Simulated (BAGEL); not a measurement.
**[AlSiNH7]− (SMILES [AlH3-][NH][SiH3]): HF/cc-pVDZ (density fitting with qzvpp-jkfit)**

What is the vertical singlet–triplet gap of [AlSiNH7]− at HF/cc-pVDZ (density fitting with qzvpp-jkfit)? 

The calculation is run with BAGEL 1.2.2.

1 further run of the same task is left out (it didn't finish). Runs told in other sessions of the task aren't counted.

## (1) Starting point

The species is [AlSiNH7]− (10 atoms), meant as a singlet with charge -1. As SMILES, `[AlH3-][NH][SiH3]`. Geometry: a GFN2-xTB relaxation, a rough one for these elements and not checked as a minimum.

Bond lengths: Al1–N2 1.881 Å, N2–Si3 1.696 Å, Al1–H4 1.609 Å, Al1–H5 1.623 Å, Al1–H6 1.614 Å, N2–H7 1.014 Å, Si3–H8 1.471 Å, Si3–H9 1.486 Å, Si3–H10 1.487 Å. Some angles: Al1–N2–Si3 140.3°, Al1–N2–H7 106.8°, Si3–N2–H7 112.5°, N2–Al1–H4 109.9°, N2–Al1–H5 104.3°, N2–Al1–H6 109.3°, N2–Si3–H8 112.4°, N2–Si3–H9 115.8°, N2–Si3–H10 110.1°, H4–Al1–H5 111.6°.

## (2) The energy at HF/cc-pVDZ (density fitting with qzvpp-jkfit)

input.json

```json
{ "bagel" : [

{
  "title" : "molecule",
  "basis" : "cc-pvdz.json",
  "df_basis" : "qzvpp-jkfit",
  "angstrom" : true,
  "geometry" : [
    { "atom" : "Al", "xyz" : [   -1.290600,    0.633170,   -0.950950 ] },
    { "atom" : "N", "xyz" : [    0.384440,    0.156670,   -0.239740 ] },
    { "atom" : "Si", "xyz" : [    1.052220,   -0.725850,    1.045060 ] },
    { "atom" : "H", "xyz" : [   -2.270840,   -0.643230,   -0.948820 ] },
    { "atom" : "H", "xyz" : [   -0.959990,    1.129480,   -2.459960 ] },
    { "atom" : "H", "xyz" : [   -1.915640,    1.842370,   -0.082980 ] },
    { "atom" : "H", "xyz" : [    1.082020,    0.683210,   -0.753470 ] },
    { "atom" : "H", "xyz" : [    0.400700,   -2.032750,    1.225670 ] },
    { "atom" : "H", "xyz" : [    1.023410,   -0.057730,    2.372130 ] },
    { "atom" : "H", "xyz" : [    2.494280,   -0.985320,    0.793080 ] }
  ]
},
{ "title" : "hf", "charge" : -1 },
{ "title" : "print", "file" : "orbitals.molden", "orbitals" : true }

]}
```

The basis set cc-pVDZ is read from a file made from the Basis Set Exchange's data (not shown).

The run is started by

```sh
$ BAGEL_NUM_THREADS=1 BAGEL input.json > input.out
```

Output:

```text
* using 1 threads per process

  ===============================================================
  ===============================================================

  *** Geometry ***

  { "atom" : "Al", "xyz" : [     -2.438881,      1.196518,     -1.797035 ] },
  { "atom" : "N", "xyz" : [      0.726486,      0.296063,     -0.453043 ] },
  { "atom" : "Si", "xyz" : [      1.988408,     -1.371658,      1.974877 ] },
  { "atom" : "H", "xyz" : [     -4.291266,     -1.215529,     -1.793010 ] },
  { "atom" : "H", "xyz" : [     -1.814118,      2.134408,     -4.648651 ] },
  { "atom" : "H", "xyz" : [     -3.620035,      3.481575,     -0.156809 ] },
  { "atom" : "H", "xyz" : [      2.044721,      1.291080,     -1.423852 ] },
  { "atom" : "H", "xyz" : [      0.757213,     -3.841341,      2.316181 ] },
  { "atom" : "H", "xyz" : [      1.933965,     -0.109094,      4.482676 ] },
  { "atom" : "H", "xyz" : [      4.713506,     -1.861985,      1.498704 ] },

  Number of auxiliary basis functions:      459

  Since a DF basis is specified, we compute 2- and 3-index integrals:
    o Being stored without compression. Storage requirement is 0.027 GB

  Number of basis functions:       85
  Number of electrons      :       41

    * METHOD: MOLECULE                             0.35

  *** RHF ***

  === Nuclear Repulsion ===
   144.1827692941

      * DIIS with orbital gradients will be used.

  === RHF iteration (cc-pvdz.json) ===
      0       -589.16897941          0.01787897           0.09
      1       -589.31243372          0.01369200           0.08
      2       -589.41936374          0.00137113           0.08
      3       -589.42113216          0.00022269           0.08
      4       -589.42117346          0.00006066           0.08
      5       -589.42117641          0.00001097           0.08
      6       -589.42117659          0.00000258           0.08
      7       -589.42117660          0.00000072           0.08
      8       -589.42117660          0.00000017           0.08
      9       -589.42117660          0.00000005           0.08
     10       -589.42117660          0.00000002           0.08
     11       -589.42117660          0.00000001           0.08
    * SCF iteration converged.

    * Permanent dipole moment:
           (   -1.914411,     0.682401,    -1.056110) a.u.

    * METHOD: HF                                   1.23

    * METHOD: PRINT                                0.02

  ===============================================================
```

Wall time 1.8 s (1 thread of Arm Neoverse N1, shared host); peak memory 0.11 GiB.

## (3) The triplet

calc.json

```json
{ "bagel" : [

{
  "title" : "molecule",
  "basis" : "cc-pvdz.json",
  "df_basis" : "qzvpp-jkfit",
  "angstrom" : true,
  "geometry" : [
    { "atom" : "Al", "xyz" : [      -1.290600,       0.633170,      -0.950950 ] },
    { "atom" : "N", "xyz" : [       0.384440,       0.156670,      -0.239740 ] },
    { "atom" : "Si", "xyz" : [       1.052220,      -0.725850,       1.045060 ] },
    { "atom" : "H", "xyz" : [      -2.270840,      -0.643230,      -0.948820 ] },
    { "atom" : "H", "xyz" : [      -0.959990,       1.129480,      -2.459960 ] },
    { "atom" : "H", "xyz" : [      -1.915640,       1.842370,      -0.082980 ] },
    { "atom" : "H", "xyz" : [       1.082020,       0.683210,      -0.753470 ] },
    { "atom" : "H", "xyz" : [       0.400700,      -2.032750,       1.225670 ] },
    { "atom" : "H", "xyz" : [       1.023410,      -0.057730,       2.372130 ] },
    { "atom" : "H", "xyz" : [       2.494280,      -0.985320,       0.793080 ] }
  ]
},

{ "title" : "uhf", "charge" : -1, "nopen" : 2 },

{ "title" : "print", "file" : "orbitals.molden", "orbitals" : true }

]}
```

The basis set cc-pVDZ is read from a file made from the Basis Set Exchange's data (not shown).

The run is started by

```sh
$ BAGEL_NUM_THREADS=1 BAGEL calc.json > calc.out
```

Output:

```text
* using 1 threads per process

  ===============================================================
  ===============================================================

  *** Geometry ***

  { "atom" : "Al", "xyz" : [     -2.438881,      1.196518,     -1.797035 ] },
  { "atom" : "N", "xyz" : [      0.726486,      0.296063,     -0.453043 ] },
  { "atom" : "Si", "xyz" : [      1.988408,     -1.371658,      1.974877 ] },
  { "atom" : "H", "xyz" : [     -4.291266,     -1.215529,     -1.793010 ] },
  { "atom" : "H", "xyz" : [     -1.814118,      2.134408,     -4.648651 ] },
  { "atom" : "H", "xyz" : [     -3.620035,      3.481575,     -0.156809 ] },
  { "atom" : "H", "xyz" : [      2.044721,      1.291080,     -1.423852 ] },
  { "atom" : "H", "xyz" : [      0.757213,     -3.841341,      2.316181 ] },
  { "atom" : "H", "xyz" : [      1.933965,     -0.109094,      4.482676 ] },
  { "atom" : "H", "xyz" : [      4.713506,     -1.861985,      1.498704 ] },

  Number of auxiliary basis functions:      459

  Since a DF basis is specified, we compute 2- and 3-index integrals:
    o Being stored without compression. Storage requirement is 0.027 GB

  Number of basis functions:       85
  Number of electrons      :       41

    * METHOD: MOLECULE                             0.35

  *** Open-shell HF ***

  === Nuclear Repulsion ===
   144.1827692941

      * DIIS with orbital gradients will be used.

  === UHF iteration (cc-pvdz.json) ===
      0       -588.78308740          0.03825114           0.17
      1       -588.77648043          0.05015890           0.17
      2       -588.78004911          0.04284013           0.17
      3       -589.18536686          0.00617009           0.17
      4       -589.20559911          0.00330971           0.17
      5       -589.21262854          0.00310528           0.17
      6       -589.22775416          0.00190052           0.17
      7       -589.23368168          0.00064936           0.17
      8       -589.23312347          0.00104929           0.17
      9       -589.23391400          0.00026578           0.17
     10       -589.23403609          0.00015672           0.17
     11       -589.23406922          0.00003208           0.17
     12       -589.23407148          0.00002277           0.17
     13       -589.23407262          0.00001164           0.17
     14       -589.23407298          0.00000599           0.17
     15       -589.23407309          0.00000217           0.17
     16       -589.23407310          0.00000148           0.17
     17       -589.23407310          0.00000063           0.17
     18       -589.23407310          0.00000034           0.17
     19       -589.23407310          0.00000020           0.17
     20       -589.23407310          0.00000010           0.17
     21       -589.23407310          0.00000007           0.17
     22       -589.23407310          0.00000004           0.17
     23       -589.23407310          0.00000002           0.17
     24       -589.23407310          0.00000001           0.17
     25       -589.23407310          0.00000001           0.17
    * SCF iteration converged.

    * S^2 (UHF) is 2.0107

    * Permanent dipole moment:
           (   -1.308215,     0.549160,    -0.620551) a.u.

    * METHOD: UHF                                  4.59

    * METHOD: PRINT                                0.02

  ===============================================================
```

Run time: 5.4 s. Hardware: 1 thread of Arm Neoverse N1, shared host; peak memory 0.11 GiB.

## (4) Summary of results

Level: HF/cc-pVDZ (density fitting with qzvpp-jkfit).

| quantity | value |
| --- | --- |
| singlet: total energy | -589.42118 Eh |
| singlet: HOMO energy | -4.82 eV |
| singlet: LUMO energy | 8.03 eV |
| singlet: HOMO–LUMO gap (to an unbound level, set by the basis) | 12.85 eV |
| triplet: total energy | -589.23407 Eh |
| triplet: ⟨S²⟩ | 2.011 |
| vertical energy of the triplet above the singlet | 5.091 eV |

At this shape the triplet lies 5.09 eV (491 kJ/mol) above the singlet. For an anion a state so high probably lies above electron detachment.
